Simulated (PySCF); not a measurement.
# Si2H4 (SMILES [SiH][SiH3]) at U-r2SCAN/STO-6G

Aim: the vertical triplet–singlet gap of Si2H4 at U-r2SCAN/STO-6G, from 2 runs. 

The calculation is run with PySCF 2.14.0.

4 further runs of the same task are left out: 4 set aside as unsound or not needed.

### 1 Starting point

Si2H4 has 6 atoms, charge 0, and is taken as a triplet. As SMILES, `[SiH][SiH3]`. The shape is that of a GFN2-xTB optimisation.

Bond lengths: Si1–Si2 2.254 Å, Si1–H3 1.473 Å, Si2–H4 1.467 Å, Si2–H5 1.474 Å, Si2–H6 1.474 Å. Angles: Si1–Si2–H4 105.5°, Si1–Si2–H5 115.5°, Si1–Si2–H6 115.4°, Si2–Si1–H3 128.8°, H4–Si2–H5 107.9°, H4–Si2–H6 107.9°, H5–Si2–H6 104.3°.

### 2 The energy at U-r2SCAN/STO-6G

File run.py:

```python
from pyscf import gto, dft

molecule = gto.M(
    atom='''
Si   0.322720  -1.575880   0.287350
Si  -0.300130   0.523270  -0.245660
H    1.427930  -2.017820   1.155760
H   -1.456530   0.376070  -1.136010
H    0.714920   1.325330  -0.951090
H   -0.708920   1.369020   0.889660
''',
    spin=2,
    basis='sto-6g',
    charge=0,
    verbose=3,
    max_memory=1860,
)

mf = dft.UKS(molecule, xc='r2scan')
mf.conv_tol = 1e-10
mf.grids.level = 5
mf.kernel()
if not mf.converged:
    mf = mf.newton().run(mf.mo_coeff, mf.mo_occ)

etot = mf.e_tot
print(f'total energy: {etot:.8f} hartree')
```

Launch:

```bash
$ OMP_NUM_THREADS=1 python run.py
```

What it wrote:

```text
WARN: HOMO -0.0850858158800872 >= LUMO -0.153339228384143

converged SCF energy = -579.112160764808  <S^2> = 2.0034419  2S+1 = 3.0022937
total energy: -579.11216076 hartree
```

It took 9.6 s on 1 thread of Arm Neoverse V1, shared host; peak memory 0.23 GiB.

### 3 The singlet

File input.py:

```python
from pyscf import gto, dft

mol = gto.M(
    atom=[
    ('Si', (0.322720, -1.575880, 0.287350)),
    ('Si', (-0.300130, 0.523270, -0.245660)),
    ('H', (1.427930, -2.017820, 1.155760)),
    ('H', (-1.456530, 0.376070, -1.136010)),
    ('H', (0.714920, 1.325330, -0.951090)),
    ('H', (-0.708920, 1.369020, 0.889660)),
],
    verbose=3,
    basis='sto-6g',
    max_memory=1860,
)

mf = dft.RKS(mol)
mf.xc = 'r2scan'
mf.grids.level = 5
mf.conv_tol = 1e-10
mf.kernel()
if not mf.converged:
    mf = mf.newton().run(mf.mo_coeff, mf.mo_occ)

etot = mf.e_tot
print('E = %.10f Eh' % etot)
```

Launch:

```bash
$ OMP_NUM_THREADS=1 python input.py
```

What it wrote:

```text
converged SCF energy = -579.099323260452
E = -579.0993232605 Eh
```

Run time: 5.4 s. Hardware: 1 thread of Arm Neoverse V1, shared host; peak memory 0.21 GiB.

### 4 Results

At U-r2SCAN/STO-6G:

```
                                        quantity          value
                           triplet: total energy  -579.11216 Eh
                          triplet: dipole moment         0.70 D
     triplet: HOMO energy (highest over α and β)       -0.96 eV
      triplet: LUMO energy (lowest over α and β)        0.80 eV
                                   triplet: ⟨S²⟩          2.003
                           singlet: total energy  -579.09932 Eh
                          singlet: dipole moment         0.91 D
                            singlet: HOMO energy       -0.77 eV
                            singlet: LUMO energy        0.12 eV
                          singlet: HOMO–LUMO gap        0.89 eV
vertical energy of the singlet above the triplet       0.349 eV
```

What this shows: At this shape the singlet lies 0.35 eV (8.1 kcal/mol) above the triplet. In a minimal basis such a difference can be off by several eV, whatever the method. Mulliken charges (triplet) run from -0.14 on H5 to +0.39 on Si2; they depend strongly on the basis. Mulliken charges (singlet) run from -0.16 on H3 to +0.33 on Si2; they depend strongly on the basis.
